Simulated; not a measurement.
`FCC=C(F)F` → `FC=C(F)F` + `[CH2]` (triplet) at 400 K and 1 bar (formal loss of a carbene).

Program: an electronic-structure code. Geometries: PBE0-D4/def2-TZVP. ΔE: electronic, gas phase. CCSD(T)/CBS adds triple-zeta CCSD(T) − MP2 to the extrapolated MP2 energy (def2 sets, frozen cores). This one scheme is used for every species. Triplets are unrestricted, without spin–orbit coupling. One conformer a species, not always the lowest.

```csv
species,CCSD(T)/CBS energy (Eh),H − E (kJ/mol),S (J/(mol·K))
`FCC=C(F)F`,-415.29351,181.4,353.9
`FC=C(F)F`,-376.01861,99.6,313.2
`[CH2]` (triplet),-39.09499,59.0,205.7
```

H − E and S are ideal-gas, rigid-rotor, harmonic terms from PBE0-D4/def2-TZVP, for one conformer and one mirror image of each species, with the whole ground term of open shells counted as degenerate. 1 Eh = 2625.50 kJ/mol, R = 8.31446 J/(mol·K).

Problem. By hand: ΔE, ΔH, ΔS and ΔG.

Solution. ΔE = (-376.01861) + (-39.09499) − (-415.29351) = 0.17991 Eh = 472.4 kJ/mol. Δ(H − E) = 99.6 + 59.0 − 181.4 = -22.8, so ΔH = 449.6 kJ/mol. ΔS = 313.2 + 205.7 − 353.9 = 165.0 J/(mol·K). ΔG = 449.6 − 400 × (165.0)/1000 = 383.6 kJ/mol.

Problem. By hand: the equilibrium constant, and the temperature at which ΔG would vanish if ΔH and ΔS stayed fixed.

Solution. log₁₀ K = −ΔG/(RT ln 10) = -50.1. ΔG = 0 at ΔH/ΔS = 2725 K, far beyond where these terms or the molecules hold.

The number of gas molecules changes by +1, which sets the sign of ΔS. A doubt of 5 kJ/mol in ΔE shifts log₁₀ K by 0.7 here. Other conformers and mirror images would add mixing entropy, several J/(mol·K) or more a flexible species. A triplet takes part, so the spin changes. These are equilibria of isolated gas molecules and say nothing of rates. Largest T1 diagnostic: 0.013 (customary marks: 0.02 for closed shells, 0.045 for open ones).

Wall-clock times of runs on species here (3 to 9 atoms): PBE0-D4/def2-TZVP relaxation (3 runs), 2.4 to 18 s each; PBE0-D4/def2-TZVP vibrational analysis (3 runs), 1.9 to 82 s each. They ran on 2 to 4 threads of AMD EPYC 7R13 or Intel Xeon Platinum 8488C (where recorded). Some hosts were shared with other jobs. The program was a development build.
